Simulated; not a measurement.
Predict the output of the script below (the Python package of the program (0.2.0)).

The script, `x2c.py`:
```python
"""AlF(+) with and without the spin-free two-component Hamiltonian."""

import dft as az
import numpy as np


def main() -> None:
    geometry_ang = [
        ("Al", (0.0, 0.0, 0.0)),
        ("F", (0.0, 0.0, 1.91)),
    ]
    molecule = az.Crystal.molecule()
    for symbol, xyz in geometry_ang:
        molecule = molecule.atom(symbol, xyz)

    calculation = molecule.calculation()
    calculation = calculation.functional("PBE0", dispersion="d4")
    calculation = calculation.charge(1)
    calculation = calculation.spin("collinear", total=1)
    calculation = calculation.forces()
    # a set contracted for a scalar-relativistic Hamiltonian goes with the relativistic run
    sets = {"none": "cc-pVTZ", "scalar": "cc-pVTZ-DK"}
    found = {kind: calculation.basis(gaussian=basis).pseudopotentials(relativity=kind).run().report for kind, basis in sets.items()}
    for kind, each in found.items():
        dipole = 4.803205 * np.linalg.norm(each["charge_distribution"]["dipole_moment_e_ang"])
        print(f"{kind:7s} E = {each['free_energy_ev']:.4f} eV  dipole {dipole:.3f} D  largest force component {np.abs(each['forces_ev_ang']).max():.4f} eV/A")
    print(f"relativity lowers the total energy by {found['none']['free_energy_ev'] - found['scalar']['free_energy_ev']:.3f} eV")


if __name__ == "__main__":
    main()
```

Running `python x2c.py` prints:
```text
none    E = -9300.3903 eV  dipole 6.537 D  largest force component 4.5443 eV/A
scalar  E = -9314.7371 eV  dipole 6.521 D  largest force component 4.5165 eV/A
relativity lowers the total energy by 14.347 eV
```

Reading the output:
- Total energies depend on the basis set; only differences at equal settings carry meaning.
- The geometry is a force-field or estimated start, not a minimum of this method. The basis set changes with the Hamiltonian (a set recontracted for scalar relativity), and most of the change in the total lies in the cores.
- The species is open-shell (spin multiplicity 2).
- An ion's dipole depends on the origin; the program takes it about the centre of nuclear charge.
- The spin state was assumed, and another may lie lower.
- Finished in 4.7 s on 1 thread of Arm Neoverse N1, with other jobs on the host, peak memory 0.18 GiB.
